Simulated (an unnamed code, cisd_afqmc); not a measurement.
System: N, charge 0, quartet.

Property: first ionisation energy (N+ (triplet) against N (quartet)), in eV. Radicals and triplets start from unrestricted determinants; spin-orbit coupling is neglected. Cores are frozen in correlated methods. Rows without X2C or -DK are non-relativistic. AFQMC is phaseless with a CISD trial state; ± is one standard error, without the phaseless bias. Outlying blocks are dropped, and bars are widened where a walk drifts. Over all cases where full CI ran beside it in this data, AFQMC minus full CI had a median of +0.1 mEh and passed +0.4 mEh in a tenth of the cases. CBS(X,Y): correlation extrapolated as X^-3, Hartree-Fock from the larger set. A bracket is a step between two methods taken in the basis named. Functionals run without relativity, which enters their misses. '+ core + X2C': CCSD(T) terms for core correlation (cc-pwCVTZ) and scalar relativity (cc-pVTZ-DK). Full CI freezes restricted core orbitals, also for open shells; the composite that ends in it estimates full CI at the basis-set limit.

Measured: 14.53 eV (NIST values in pymatgen's periodic table), between the lowest fine-structure levels.

| level | program | first ionisation energy (eV) | error against that value |
|---|---|---|---|
| HF/aug-cc-pVTZ | unnamed code | 13.90 | -0.63 |
| B3LYP/def2-TZVPD | unnamed code | 14.65 | 0.12 |
| MP2/aug-cc-pVDZ | unnamed code | 14.48 | -0.05 |
| CCSD(T)/CBS(aug-cc-pVTZ,aug-cc-pVQZ) + core + X2C | unnamed code | 14.54 | 0.01 |
| AFQMC/CISD/aug-cc-pVDZ | cisd_afqmc | 14.36 ± 0.01 | -0.17 |
| CCSD(T)/CBS(aug-cc-pVTZ,aug-cc-pVQZ) + [AFQMC/CISD - CCSD(T)]/aug-cc-pVTZ + core + X2C | unnamed code + cisd_afqmc | 14.55 ± 0.01 | 0.02 |
| CCSD(T)/CBS(aug-cc-pVTZ,aug-cc-pVQZ) + [CCSDT(Q) - CCSD(T)]/aug-cc-pVQZ + [FCI - CCSDT(Q)]/aug-cc-pVDZ + core + X2C | unnamed code | 14.54 | 0.01 |
| CCSD(T)/CBS(aug-cc-pVTZ,aug-cc-pVQZ) + [CCSDT(Q) - CCSD(T)]/aug-cc-pVQZ + [FCI - CCSDT(Q)]/aug-cc-pVTZ + core + X2C | unnamed code | 14.54 | 0.01 |

The unnamed code is a quantum-chemistry and plane-wave program.
